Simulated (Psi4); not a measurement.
Complex: C2H4 (SMILES C=C) (first 6 atoms) with C2H4 (SMILES C=C); geometry from B3LYP-D3(BJ)/def2-TZVP, rigid monomers moved along the line of their centres of mass till H5···H12 is 4.36 Å.
(charge 0, multiplicity 1):
```xyz
12

C      0.7226     0.1054     0.5433
C     -0.5615    -0.2180     0.4987
H      1.3121     0.2184    -0.3585
H      1.2377     0.2709     1.4817
H     -1.1537    -0.3316     1.3985
H     -1.0740    -0.3826    -0.4415
C     -0.3301     0.7600     6.3261
C     -0.0074    -0.5239     6.3782
H     -0.4300     1.2862     5.3846
H     -0.5079     1.3385     7.2247
H      0.0917    -1.0475     7.3214
H      0.1709    -1.1051     5.4816
```

The numbers are results of Psi4 1.11 with SAPT0/jun-cc-pV(D+d)Z, not measurements.

Problem. Give the four SAPT terms and the total, and say what mostly holds the pair together.

Solution. electrostatics -0.1, exchange 0.0, induction 0.0, dispersion -0.4, total -0.5 kJ/mol; the largest attraction is dispersion.
